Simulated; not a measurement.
A rate constant, worked out

An elementary step of CH$_{5}$BO, singlet (CH₅BO ([BH2][O][CH3]) → CH₂O ([CH2][O]) + BH₃ (still joined by a long B–O bond); B–O, C–H broken or loosened, B–H formed or tightened). The start structure is the reactant molecule, and the electronic barrier above it is 2.668 eV by CCSD(T) at an estimated basis limit (MP2 extrapolated from triple and quadruple zeta, plus CCSD(T) − MP2 in triple zeta). Computed with an electronic-structure code (basis: def2-TZVPP and def2-QZVPP); correlated methods freeze the cores. Extrapolation: Hartree–Fock as exp(−7.88 √X), correlation as X^−2.97. Harmonic wavenumbers at PBE0-D4/def2-TZVP, in cm⁻¹:

Start: 144, 403, 442, 955, 1029, 1041, 1185, 1189, 1235, 1402, 1487, 1490, 1505, 2541, 2649, 3041, 3124, 3131.

Saddle: 451i, 235, 341, 613, 834, 868, 1110, 1154, 1161, 1196, 1254, 1499, 1699, 2357, 2542, 2637, 3001, 3101.

Q: Work out the transition-state-theory rate constant at 700 K from these numbers alone (harmonic vibrations; rotation, path degeneracy and anharmonicity left out), and the Wigner tunnelling factor. Use 1 cm⁻¹ = 1.2398 × 10⁻⁴ eV and k_B = 8.617 × 10⁻⁵ eV/K.

A: Zero-point energies, half the sums: start 27993/2 cm⁻¹ = 1.7353 eV; saddle, real modes only, 25602/2 cm⁻¹ = 1.5871 eV.
Barrier with zero-point energy: 2.668 + 1.5871 − 1.7353 = 2.5198 eV.
k_BT = 0.06032 eV, so the barrier is 41.77 k_BT.
Vibrational partition functions from the zero-point level, ln q = −Σ ln(1 − exp(−hν/k_BT)): start 3.337, saddle 2.931.
k = (k_BT/h) exp(ln q‡ − ln q) exp(−E0/k_BT), with log₁₀(k_BT/h in s⁻¹) = 13.16: log₁₀ k = 13.16 + (-0.406 − 41.77)/2.3026 = -5.16, so k ≈ 7 × 10^(-6) s⁻¹.
Wigner factor: 1 + (hν‡/k_BT)²/24 = 1 + (0.93)²/24 = 1.04. A change of 1 kcal/mol (0.043 eV) in the barrier would change k by a factor of 2.1 at this temperature.

The T1 diagnostic stays at or below 0.020.

Labels in which every atom is bracketed show which atoms are joined, not bond orders.

For scale, one of the runs: CCSD(T)/def2-TZVPP, 163 basis functions, launched by `dft run in.yaml --threads 2 --pin off --events-out ev --progress --plain --max-ram 4352MiB`. Time: 18 s of wall clock on 2 CPU threads of an Arm Neoverse V2; the host was shared. Peak host memory: 1.3 GiB.
